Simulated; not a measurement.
The input, for the program:

```yaml
crystal:
  periodic: [false, false, false]
  atoms:
    - {symbol: N, position_ang: [0.000000, -0.127563, 1.043850]}
    - {symbol: S, position_ang: [0.000000, 0.030547, -0.502691]}
    - {symbol: H, position_ang: [0.000000, 0.800886, 1.486090]}
basis:
  gaussian: {orbitals: cc-pVTZ}
total_charge: 1
magnetization: {spin_polarized: true, initial_magnetization: 1}
hamiltonian: {xc: {name: B2PLYP}}
correlation: {electrons: outside_noble_gas}
```

```sh
$ dft run in.yaml --threads 1 --pin off --events-out ev --progress --plain --max-ram 4096MiB --backend cpu
```

Problem. Roughly how long does this take on 1 thread of AMD EPYC 7R13, shared host, and how much host memory?

Solution. 4 s wall and 0.18 GiB.

```
459 factors; integrals over basis functions are off by at most 7.1e-4 eV
mean field evaluation 1: about -12312.6167 eV, gradient 5.2e1 eV
mean field evaluation 2: about -12312.7132 eV, gradient 5.2e1 eV
mean field evaluation 4: about -12323.1541 eV, gradient 9.5e0 eV
mean field evaluation 8: about -12323.7055 eV, gradient 9.5e-1 eV
mean field evaluation 16: about -12323.7103 eV, gradient 2.0e-1 eV
mean field evaluation 32: about -12323.6882 eV, gradient 2.3e-1 eV
mean field evaluation 64: about -12323.7457 eV, gradient 2.0e-1 eV
mean field -12323.75246198 eV, -452.8895496383 hartree, gradient 2.0e-6 eV, S^2 0.894259; 5 other end points of the search recorded, 0 dependent functions left out
6 core orbitals not correlated: weight in the atoms' cores, before any rotation towards them, 1.000 or more for the frozen orbitals, at most 0.000 for the correlated occupied ones
reference -12323.75255996 eV, -452.8895532392 hartree; 6, 5 occupied and 66, 67 virtual orbitals, 459 factors
second order -11.78218677 eV of doubles, -0.00000000 eV of singles
Total energy: -12326.93375039 eV, -453.0064598311 hartree
```
